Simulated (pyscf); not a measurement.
## Four-centre exchange: H₃C–Zn–OH (SMILES [CH3][Zn][OH]) + H₂O (SMILES O) → CH₄ (SMILES C) + HO–Zn–OH (SMILES [OH][Zn][OH])

Gas phase, singlet surface, charge 0. Bonds broken: C1–Zn2, O8–H9. Bonds formed: C1–H9, Zn2–O8. Single points on ωB97X-D3(BJ)/def2-SVP structures (PySCF, gas phase).

Transition state (Å):

```xyz
10

C     -1.9744     0.4606     0.6613
Zn    -0.1912    -0.6679     0.0011
O      1.2067    -1.7671     0.2160
H     -2.0827    -0.5695     0.2194
H     -2.5261     0.4143     1.6121
H     -0.9502     0.8349     0.9331
H      1.6929    -1.9318    -0.5992
O     -0.8147     0.4873    -1.5797
H     -1.5807     0.8464    -0.9377
H     -0.3095     1.2450    -1.8988
```

One imaginary mode, 646i cm⁻¹; descent along it reached the two sides named, in the forms told below.

```tsv
bond	change	reactant side (Å)	saddle	product side
C1–Zn2	breaks	1.943	2.211	3.0
O8–H9	breaks	0.965	1.062	2.565
C1–H9	forms	4.1	1.691	1.102
Zn2–O8	forms	2.220	2.055	1.781
```

Electronic energies relative to the separated reactants (eV):

| level | barrier | reaction energy | reverse barrier |
|---|---|---|---|
| ωB97X-D3(BJ)/def2-TZVP | 2.05 | -0.50 | 2.56 |
| PBE/def2-TZVP | 1.98 | -0.48 | 2.45 |
| r²SCAN/def2-TZVP | 1.89 | -0.54 | 2.43 |
| B3LYP-D3(BJ)/def2-TZVP | 2.08 | -0.52 | 2.60 |
| PBE0-D3(BJ)/def2-TZVP | 1.97 | -0.45 | 2.43 |
| M06-2X/def2-TZVP | 1.77 | -0.55 | 2.33 |
| ωB97M-D3(BJ)/def2-TZVP | 2.04 | -0.48 | 2.52 |
| HF/def2-TZVP | 2.39 | -0.66 | 3.05 |

With ωB97M-D3(BJ)/def2-TZVP energies and thermal terms (ideal gas, 1 atm, RRHO with modes under 100 cm⁻¹ raised to 100, one conformer, R ln 2 for chiral ones without a mode under 150 cm⁻¹), in eV:

```csv
T (K),ΔH‡,ΔG‡,ΔH,ΔG
298,1.99,2.47,-0.47,-0.41
600,1.99,2.95,-0.49,-0.34
900,2.02,3.43,-0.50,-0.27
1200,2.05,3.89,-0.50,-0.19
```

On the reactant side the descent ends in an adduct with a O–Zn contact, 0.55 eV under the separated species and 2.60 eV under the saddle at ωB97X-D3(BJ)/def2-TZVP. What is counted as formed (O–Zn) is already present as a longer contact in the reactant adduct; forming that adduct is a step of its own. In this saddle the methyl group is tipped over, with two of its own hydrogens against zinc, unlike the usual four-centre saddle, in which those hydrogens point away from the metal. The barriers here are those of this unusual, high route. Alkylzincs react readily with water, so a much lower saddle between the same sides is to be expected, and these barriers shouldn't be used for the rate of hydrolysis. Elements up to Kr have no core potential and no relativistic terms here.
